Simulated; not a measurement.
Stretching the Si1–O2 bond in SiO (multiplicity 1 held). Energies count from the point at 1.513 Å.


Active spaces are followed from rest. Levels need not reach the same state.

Cores are frozen in the correlated methods.

Programs: an electronic-structure code.

Problem. What is the computed energy at R = 6.053 Å (SC-NEVPT2 on CASSCF(10,8)/cc-pV(D+d)Z)?

Solution. 699 kJ/mol
